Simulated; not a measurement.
A set of related cells and their volume per atom.

Cell A: Si3N4 (P6₃/m), 14 atoms in the cell, k-point mesh 12×6×6 on the run's own vectors.
```
N4Si3
1.0
    0.00000     0.00000     2.92624
    7.66222     0.00000     0.00000
   -3.83111     6.63568     0.00000
Si N
6 8
Direct
  0.75000   0.23103   0.82493
  0.25000   0.76897   0.17507
  0.25000   0.40609   0.23103
  0.75000   0.59391   0.76897
  0.75000   0.17507   0.40609
  0.25000   0.82493   0.59391
  0.75000   0.33333   0.66667
  0.25000   0.66667   0.33333
  0.75000   0.96912   0.67001
  0.25000   0.03088   0.32999
  0.25000   0.29912   0.96912
  0.75000   0.70088   0.03088
  0.75000   0.32999   0.29912
  0.25000   0.67001   0.70088
```

Cell B: Si3N4 (Fd-3m), 14 atoms in the cell; this is a structure built by hand that this text hasn't matched to a measured one, k-point mesh 8×8×8 on the run's own vectors.
```xyz
14
Lattice="0.0000 3.8943 3.8943 3.8943 0.0000 3.8943 3.8943 3.8943 0.0000" Properties=species:S:1:pos:R:3 pbc="T T T"
Si     0.9736     0.9736     0.9736
Si     2.9207     0.9736     2.9207
Si     2.9207     2.9207     0.9736
Si     0.9736     2.9207     2.9207
Si     5.8414     5.8414     5.8414
Si     3.8943     3.8943     3.8943
N      2.8626     2.8626     2.8626
N      4.9259     2.8626     4.9259
N      4.9259     4.9259     2.8626
N      2.8626     4.9259     4.9259
N      6.8731     6.8731     6.8731
N      4.8098     6.8731     4.8098
N      4.8098     4.8098     6.8731
N      6.8731     4.8098     4.8098
```

Computed with an electronic-structure code (plane waves, PAW), its PAW set soft_1. Each column's cells are at rest at that level. The structures are the rest points that the relaxations reached, not proven lowest. The meshes named are those of the closing points.

Values (Å³):

| cell | PBE | r2SCAN (own geometry) |
|---|---|---|
| A | 10.63 | 10.40 |
| B | 8.44 | 8.25 |

With PBE the value of A exceeds that of B by 2.19 Å³. With r2SCAN (own geometry) the value of A exceeds that of B by 2.15 Å³.

The program is a code for electronic structure.
